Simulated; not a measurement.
in.yaml

```yaml
crystal:
  periodic: [false, false, false]
  atoms:
    - {symbol: F, position_ang: [0.000000, -1.093043, 1.921134]}
    - {symbol: Ga, position_ang: [0.000000, 0.377973, 0.945903]}
    - {symbol: Ga, position_ang: [0.000000, -0.105864, -1.493148]}
    - {symbol: H, position_ang: [0.000000, 1.779661, 1.644008]}
basis:
  gaussian: {orbitals: cc-pVDZ}
total_charge: 1
magnetization: {spin_polarized: true, initial_magnetization: 3}
hamiltonian: {xc: hf}
output: {orbitals: {seedname: orbitals}}
```

```sh
$ dft run in.yaml --threads 1 --pin off --events-out ev --progress --plain --max-ram 2393MiB
```

Output:

```
821 factors; integrals over basis functions are off by at most 7.5e-4 eV
mean field evaluation 1: about -107367.7379 eV, gradient 4.6e1 eV
mean field evaluation 2: about -107367.7857 eV, gradient 4.5e1 eV
mean field evaluation 4: about -107377.1814 eV, gradient 6.6e0 eV
mean field evaluation 8: about -107378.1758 eV, gradient 1.2e0 eV
mean field evaluation 16: about -107378.3778 eV, gradient 2.8e-5 eV
mean field evaluation 32: about -107378.2313 eV, gradient 3.7e-1 eV
mean field evaluation 64: about -107377.4905 eV, gradient 5.7e-1 eV
mean field evaluation 96: about -107378.0249 eV, gradient 5.8e-1 eV
mean field evaluation 128: about -107377.2791 eV, gradient 8.2e-1 eV
mean field evaluation 160: about -107377.0734 eV, gradient 1.8e-1 eV
mean field evaluation 192: about -107374.2232 eV, gradient 5.7e0 eV
mean field evaluation 224: about -107371.3010 eV, gradient 6.8e0 eV
mean field evaluation 256: about -107373.1793 eV, gradient 7.1e0 eV
mean field evaluation 288: about -107377.1682 eV, gradient 6.7e0 eV
mean field evaluation 320: about -107366.1568 eV, gradient 4.5e1 eV
mean field -107378.37777406 eV, -3946.0825995180 hartree, gradient 1.8e-5 eV, S^2 3.781382; 5 other end points of the search recorded, 0 dependent functions left out
reference -107378.37777406 eV, -3946.0825995180 hartree; 37, 34 occupied and 36, 39 virtual orbitals, 821 factors
Total energy: -107378.37777406 eV, -3946.0825995180 hartree
```

Ran on 1 thread of Intel Xeon, shared host: 30 s wall, 0.27 GiB peak host memory.
